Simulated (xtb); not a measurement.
# One shape, several levels: C4H4N2 (pyrimidine)

Aim: a comparison of 6 runs (GFN1-xTB) of C4H4N2 (pyrimidine). 

The results are computed with xtb 6.7.1 later snapshot.

### 1 The structure to begin with

The species is C4H4N2 (10 atoms), meant as a singlet with charge 0. SMILES: `c1cncnc1`. Geometry: relaxed at GFN2-xTB.

Bond lengths: C1–C2 1.387 Å, C2–N3 1.324 Å, N3–C4 1.320 Å, C4–N5 1.321 Å, C1–C6 1.388 Å, N5–C6 1.324 Å, C1–H7 1.078 Å, C2–H8 1.083 Å, C4–H9 1.083 Å, C6–H10 1.083 Å. Some angles: C1–C2–N3 122.0°, C2–C1–C6 116.1°, C2–N3–C4 116.6°, N3–C4–N5 126.6°, C4–N5–C6 116.6°, C1–C6–N5 122.0°, C1–C2–H8 122.0°, N3–C2–H8 116.0°, C2–C1–H7 122.0°, C6–C1–H7 121.9°. A long bond or contact: C1–C4 2.652 Å.

### 2 A single-point energy at GFN1-xTB (ddCOSMO dmf) (run 1)

start.xyz reads:

```xyz
10
pyrimidine
C      0.71722    -0.36328    -0.80969
C     -0.13947    -1.22932    -0.14563
N     -0.97204    -0.80988     0.79442
C     -0.94890     0.48055     1.07287
N     -0.18108     1.39387     0.50686
C      0.64969     0.97077    -0.43257
H      1.39561    -0.70554    -1.57389
H     -0.16717    -2.28936    -0.36482
H     -1.62943     0.82485     1.84141
H      1.27557     1.72735    -0.88897
```

The run is started by

```console
$ xtb start.xyz --cosmo dmf --gfn 1 --sp --parallel 1 > out.txt
```

Standard output:

```text
* xtb version 6.7.1
[...]
      * Solvation model:               COSMO
        Solvent                        dmf
[...]
        Solvent mass                       7.3100E+01 g/mol
[...]
          :  # basis functions                  32          :
[...]
          :  # electrons                        30          :
[...]
          :  Hamiltonian                  GFN1-xTB          :
[...]
          :  net charge                          0          :
          :  unpaired electrons                  0          :
[...]
         ::                     SUMMARY                     ::
         :::::::::::::::::::::::::::::::::::::::::::::::::::::
         :: total energy             -16.972139847477 Eh    ::
         :: w/o Gsasa/hb/shift       -16.956363155972 Eh    ::
         :: gradient norm              0.020984324471 Eh/a0 ::
         :: HOMO-LUMO gap              3.369325688765 eV    ::
         ::.................................................::
         :: SCC energy               -17.213359218982 Eh    ::
         :: -> electrostatic           0.034079997075 Eh    ::
         :: -> Gsolv                  -0.019185278118 Eh    ::
         ::    -> Gelec               -0.003408586614 Eh    ::
         ::    -> Gsasa               -0.015776691504 Eh    ::
         ::    -> Ghb                  0.000000000000 Eh    ::
         ::    -> Gshift               0.000000000000 Eh    ::
         :: repulsion energy           0.244907623223 Eh    ::
         :: dispersion energy         -0.003688251718 Eh    ::
         :: halogen bond corr.         0.000000000000 Eh    ::
[...]
          | TOTAL ENERGY              -16.972139847477 Eh   |
          | GRADIENT NORM               0.020984324471 Eh/α |
          | HOMO-LUMO GAP               3.369325688765 eV   |
           -------------------------------------------------
[...]
```

Standard error:

```text
normal termination of xtb
```

It took 0.083 s on 1 thread of Arm Neoverse V1, shared host.

### 3 The energy at GFN1-xTB (ddCOSMO furane) (run 2)

detailed.inp reads:

```
$chrg 0
$spin 0
$end
```

start.xyz reads:

```xyz
10

C      0.71722000    -0.36328000    -0.80969000
C     -0.13947000    -1.22932000    -0.14563000
N     -0.97204000    -0.80988000     0.79442000
C     -0.94890000     0.48055000     1.07287000
N     -0.18108000     1.39387000     0.50686000
C      0.64969000     0.97077000    -0.43257000
H      1.39561000    -0.70554000    -1.57389000
H     -0.16717000    -2.28936000    -0.36482000
H     -1.62943000     0.82485000     1.84141000
H      1.27557000     1.72735000    -0.88897000
```

The run is started by

```console
$ xtb start.xyz --cosmo furane -I detailed.inp --gfn1 -P 1 | tee start.out
```

Standard output:

```text
* xtb version 6.7.1
[...]
      * Solvation model:               COSMO
        Solvent                        furane
[...]
        Solvent mass                       6.8070E+01 g/mol
[...]
          :  # basis functions                  32          :
[...]
          :  # electrons                        30          :
[...]
          :  Hamiltonian                  GFN1-xTB          :
[...]
          :  net charge                          0          :
          :  unpaired electrons                  0          :
[...]
         ::                     SUMMARY                     ::
         :::::::::::::::::::::::::::::::::::::::::::::::::::::
         :: total energy             -16.969150591918 Eh    ::
         :: w/o Gsasa/hb/shift       -16.955335708899 Eh    ::
         :: gradient norm              0.020314610125 Eh/a0 ::
         :: HOMO-LUMO gap              3.356503465544 eV    ::
         ::.................................................::
         :: SCC energy               -17.210369963423 Eh    ::
         :: -> electrostatic           0.032570096036 Eh    ::
         :: -> Gsolv                  -0.015846741599 Eh    ::
         ::    -> Gelec               -0.002031858580 Eh    ::
         ::    -> Gsasa               -0.013814883019 Eh    ::
         ::    -> Ghb                  0.000000000000 Eh    ::
         ::    -> Gshift               0.000000000000 Eh    ::
         :: repulsion energy           0.244907623223 Eh    ::
         :: dispersion energy         -0.003688251718 Eh    ::
         :: halogen bond corr.         0.000000000000 Eh    ::
[...]
          | TOTAL ENERGY              -16.969150591918 Eh   |
          | GRADIENT NORM               0.020314610125 Eh/α |
          | HOMO-LUMO GAP               3.356503465544 eV   |
           -------------------------------------------------
[...]
```

Standard error:

```text
normal termination of xtb
```

It took 0.083 s on 1 thread of Arm Neoverse V1, shared host.

Runs 3 to 4 aren't shown in full; the table further down has their settings and results.

### 4 A single-point energy at GFN1-xTB (ddCOSMO phenol) (run 5)

mol.xyz reads:

```xyz
10
C4H4N2
C      0.717220    -0.363280    -0.809690
C     -0.139470    -1.229320    -0.145630
N     -0.972040    -0.809880     0.794420
C     -0.948900     0.480550     1.072870
N     -0.181080     1.393870     0.506860
C      0.649690     0.970770    -0.432570
H      1.395610    -0.705540    -1.573890
H     -0.167170    -2.289360    -0.364820
H     -1.629430     0.824850     1.841410
H      1.275570     1.727350    -0.888970
```

The run is started by

```console
$ xtb mol.xyz --cosmo phenol --chrg 0 -u 0 --gfn 1 --scc -P 1 > run.log 2> xtb.err
```

Standard output:

```text
* xtb version 6.7.1
[...]
      * Solvation model:               COSMO
        Solvent                        phenol
[...]
        Solvent mass                       9.4110E+01 g/mol
[...]
          :  # basis functions                  32          :
[...]
          :  # electrons                        30          :
[...]
          :  Hamiltonian                  GFN1-xTB          :
[...]
          :  net charge                          0          :
          :  unpaired electrons                  0          :
[...]
         ::                     SUMMARY                     ::
         :::::::::::::::::::::::::::::::::::::::::::::::::::::
         :: total energy             -16.962352233436 Eh    ::
         :: w/o Gsasa/hb/shift       -16.956177517646 Eh    ::
         :: gradient norm              0.021060356168 Eh/a0 ::
         :: HOMO-LUMO gap              3.366947619444 eV    ::
         ::.................................................::
         :: SCC energy               -17.203571604942 Eh    ::
         :: -> electrostatic           0.033798848764 Eh    ::
         :: -> Gsolv                  -0.009320646490 Eh    ::
         ::    -> Gelec               -0.003145930700 Eh    ::
         ::    -> Gsasa               -0.006174715791 Eh    ::
         ::    -> Ghb                  0.000000000000 Eh    ::
         ::    -> Gshift               0.000000000000 Eh    ::
         :: repulsion energy           0.244907623223 Eh    ::
         :: dispersion energy         -0.003688251718 Eh    ::
         :: halogen bond corr.         0.000000000000 Eh    ::
[...]
          | TOTAL ENERGY              -16.962352233436 Eh   |
          | GRADIENT NORM               0.021060356168 Eh/α |
          | HOMO-LUMO GAP               3.366947619444 eV   |
           -------------------------------------------------
[...]
```

Standard error:

```text
normal termination of xtb
```

Run time: 0.083 s. Hardware: 1 thread of Arm Neoverse V1, shared host.

### 5 The energy at GFN1-xTB (ddCOSMO thf) (run 6)

Changes to start.xyz since step 3:

```diff
@@ -1,3 +1,3 @@
 10
-
+start
 C      0.71722000    -0.36328000    -0.80969000
```

The run is started by

```console
$ xtb start.xyz --chrg 0 --cosmo thf --gfn1 | tee run.log
```

Standard output:

```text
* xtb version 6.7.1
[...]
      * Solvation model:               COSMO
        Solvent                        thf
[...]
        Solvent mass                       7.2106E+01 g/mol
[...]
          :  # basis functions                  32          :
[...]
          :  # electrons                        30          :
[...]
          :  Hamiltonian                  GFN1-xTB          :
[...]
          :  net charge                          0          :
          :  unpaired electrons                  0          :
[...]
         ::                     SUMMARY                     ::
         :::::::::::::::::::::::::::::::::::::::::::::::::::::
         :: total energy             -16.968540622566 Eh    ::
         :: w/o Gsasa/hb/shift       -16.956005117885 Eh    ::
         :: gradient norm              0.020640967800 Eh/a0 ::
         :: HOMO-LUMO gap              3.364763586904 eV    ::
         ::.................................................::
         :: SCC energy               -17.209759994072 Eh    ::
         :: -> electrostatic           0.033541153180 Eh    ::
         :: -> Gsolv                  -0.015443206953 Eh    ::
         ::    -> Gelec               -0.002907702272 Eh    ::
         ::    -> Gsasa               -0.012535504681 Eh    ::
         ::    -> Ghb                  0.000000000000 Eh    ::
         ::    -> Gshift               0.000000000000 Eh    ::
         :: repulsion energy           0.244907623223 Eh    ::
         :: dispersion energy         -0.003688251718 Eh    ::
         :: halogen bond corr.         0.000000000000 Eh    ::
[...]
          | TOTAL ENERGY              -16.968540622566 Eh   |
          | GRADIENT NORM               0.020640967800 Eh/α |
          | HOMO-LUMO GAP               3.364763586904 eV   |
           -------------------------------------------------
[...]
```

Standard error:

```text
normal termination of xtb
```

Run time: 0.083 s. Hardware: 1 thread of Arm Neoverse V1, shared host.

### 6 Overview of the runs

```csv
run,level,energy (Eh),dipole moment (D),HOMO energy (eV),LUMO energy (eV),wall time
1,GFN1-xTB (ddCOSMO dmf),-16.972140,2.79,-11.35,-7.98,0.083 s
2,GFN1-xTB (ddCOSMO furane),-16.969151,2.63,-11.33,-7.97,0.083 s
3,GFN1-xTB (ddCOSMO hexadecane),-16.969720,2.54,-11.32,-7.97,0.079 s
4,GFN1-xTB (ddCOSMO hexane),-16.969508,2.54,-11.32,-7.97,0.083 s
5,GFN1-xTB (ddCOSMO phenol),-16.962352,2.76,-11.35,-7.98,0.083 s
6,GFN1-xTB (ddCOSMO thf),-16.968541,2.73,-11.35,-7.98,0.083 s
```

### 7 What came out

| quantity | value |
| --- | --- |
| run 6: total energy | -16.96854 Eh |
| run 6: dipole moment | 2.73 D |
| run 6: HOMO energy | -11.35 eV |
| run 6: LUMO energy | -7.98 eV |
| run 6: HOMO–LUMO gap | 3.36 eV |
| run 6: dispersion energy | -9.68 kJ/mol |
| run 6: solvent term in the energy | -40.5 kJ/mol |

Over the runs the total energy spans 0.266 eV. All runs together took 0.49 s, the longest 0.083 s.
